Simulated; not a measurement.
in.yaml

```yaml
crystal:
  periodic: [false, false, false]
  atoms:
    - {symbol: P, position_ang: [0.086221, 0.000000, 0.000000]}
    - {symbol: H, position_ang: [0.305332, 0.000000, -2.862268]}
    - {symbol: H, position_ang: [-1.630112, 2.037546, 0.000000]}
    - {symbol: H, position_ang: [-1.630112, -2.037546, 0.000000]}
    - {symbol: H, position_ang: [0.305332, 0.000000, 2.862268]}
basis:
  gaussian: {orbitals: "6-31G*"}
total_charge: 1
magnetization: {spin_polarized: false}
hamiltonian: {pseudopotentials: {relativity: none}}
correlation: {method: bccd, electrons: outside_noble_gas}
output: {forces: true}
```

```sh
$ dft run in.yaml --threads 1 --pin off --events-out ev --progress --plain --max-ram 2393MiB
```

(1) How does this run end?

## Answers

(1) Converged. The input was made wrong on purpose (coordinates in the wrong unit), so the run isn't a sound calculation of what was asked.
```
297 factors; integrals over basis functions are off by at most 2.6e-4 eV
mean field evaluation 1: about -9302.5856 eV, gradient 3.0e1 eV
mean field evaluation 2: about -9302.5838 eV, gradient 3.0e1 eV
mean field evaluation 4: about -9307.5019 eV, gradient 1.5e0 eV
mean field evaluation 8: about -9307.5425 eV, gradient 6.7e-2 eV
mean field evaluation 16: about -9307.5302 eV, gradient 7.4e-1 eV
mean field evaluation 32: about -9305.4493 eV, gradient 3.3e0 eV
mean field evaluation 64: about -9304.4497 eV, gradient 4.4e-2 eV
mean field evaluation 96: about -9304.4480 eV, gradient 1.1e-1 eV
mean field evaluation 128: about -9302.8090 eV, gradient 5.7e0 eV
mean field evaluation 160: about -9301.3423 eV, gradient 7.8e-2 eV
mean field -9307.54254687 eV, -342.0458797186 hartree, gradient 9.2e-6 eV, S^2 0.000000; 5 other end points of the search recorded, 0 dependent functions left out; unrestricted orbitals would lower it
...
cycle  19  -12.98424794 eV  change   -5.1e-6 eV  update   2.1e-6
cycle  20  -12.98423176 eV  change    1.6e-5 eV  update   1.7e-6
cycle  21  -12.98422928 eV  change    2.5e-6 eV  update   1.1e-6
cycle  22  -12.98422171 eV  change    7.6e-6 eV  update   6.5e-7
cycle  23  -12.98422029 eV  change    1.4e-6 eV  update   4.2e-7
cycle  24  -12.98422158 eV  change   -1.3e-6 eV  update   2.8e-7
cycle  25  -12.98420926 eV  change    1.2e-5 eV  update   1.7e-6
cycle  26  -12.98419131 eV  change    1.8e-5 eV  update   1.2e-6
cycle  27  -12.98418051 eV  change    1.1e-5 eV  update   5.0e-7
cycle  28  -12.98418458 eV  change   -4.1e-6 eV  update   2.5e-7
WARN: these amplitudes may be one of several solutions (largest doubles amplitude 0.95, level shift 12.17 eV)
the calculation of the forces begins
Total energy: -9317.43406865 eV, -342.4093864392 hartree
Atom 0 at     0.086221     0.000000     0.000000 Å, force    -1.367239    -0.000000     0.000001 eV/Å
Atom 1 at     0.305332     0.000000    -2.862268 Å, force    -0.016695    -0.000000     0.145851 eV/Å
Atom 2 at    -1.630112     2.037546     0.000000 Å, force     0.700315    -0.885208     0.000000 eV/Å
Atom 3 at    -1.630112    -2.037546     0.000000 Å, force     0.700315     0.885208     0.000000 eV/Å
Atom 4 at     0.305332     0.000000     2.862268 Å, force    -0.016695    -0.000000    -0.145852 eV/Å
Dipole moment:    -0.057271     0.000000    -0.000000 e Å
```

Timing: the BCCD/6-31G* run behind this (5 atoms in its input) took 1.6 s (wall time) on one thread of Arm Neoverse V1. The host was shared with other jobs. The program was a development build.
